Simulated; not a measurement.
in.yaml

```yaml
crystal:
  periodic: [false, false, false]
  atoms:
    - {symbol: Al, position_ang: [0.000000, 0.253448, 1.254324]}
    - {symbol: P, position_ang: [0.000000, 0.237157, -1.105408]}
    - {symbol: N, position_ang: [0.000000, -1.012664, 0.028204]}
basis:
  gaussian: {orbitals: cc-pVDZ}
total_charge: 1
magnetization: {spin_polarized: false, initial_magnetization: 2}
correlation: {method: ccsdt_q, electrons: outside_noble_gas}
```

```sh
$ dft run in.yaml --threads 1 --pin off --events-out ev --progress --plain --max-ram 2393MiB
```

(1) Roughly how long does this take on 1 thread of Arm Neoverse V1, shared host, and how much host memory?

```
964 factors; integrals over basis functions are off by at most 1.8e-7 eV
mean field evaluation 1: about -17317.7005 eV, gradient 6.0e1 eV
mean field evaluation 2: about -17317.7083 eV, gradient 6.0e1 eV
mean field evaluation 4: about -17327.1301 eV, gradient 9.8e0 eV
mean field evaluation 8: about -17327.5367 eV, gradient 3.0e-1 eV
mean field evaluation 16: about -17317.7003 eV, gradient 6.0e1 eV
mean field evaluation 32: about -17327.5394 eV, gradient 9.5e-2 eV
mean field evaluation 64: about -17326.1950 eV, gradient 3.4e0 eV
mean field evaluation 96: about -17323.8714 eV, gradient 1.7e-1 eV
mean field evaluation 128: about -17323.7366 eV, gradient 1.7e0 eV
mean field evaluation 160: about -17323.6265 eV, gradient 5.4e-1 eV
...
cycle  14  -9.14330863 eV  change    5.0e-5 eV  update   3.3e-5
cycle  15  -9.14329830 eV  change    1.0e-5 eV  update   2.2e-5
cycle  16  -9.14332725 eV  change   -2.9e-5 eV  update   1.3e-5
cycle  17  -9.14332348 eV  change    3.8e-6 eV  update   7.2e-6
cycle  18  -9.14332873 eV  change   -5.3e-6 eV  update   4.2e-6
cycle  19  -9.14332968 eV  change   -9.5e-7 eV  update   2.4e-6
cycle  20  -9.14332955 eV  change    1.4e-7 eV  update   1.6e-6
cycle  21  -9.14332974 eV  change   -1.9e-7 eV  update   1.0e-6
cycle  22  -9.14333099 eV  change   -1.3e-6 eV  update   6.9e-7
cycle  23  -9.14333081 eV  change    1.8e-7 eV  update   4.5e-7
perturbative correction -0.06805863 eV, -0.0025011084 hartree
Total energy: -17336.75089810 eV, -637.1138442333 hartree
```

## Answers

(1) 45 s wall and 0.58 GiB.
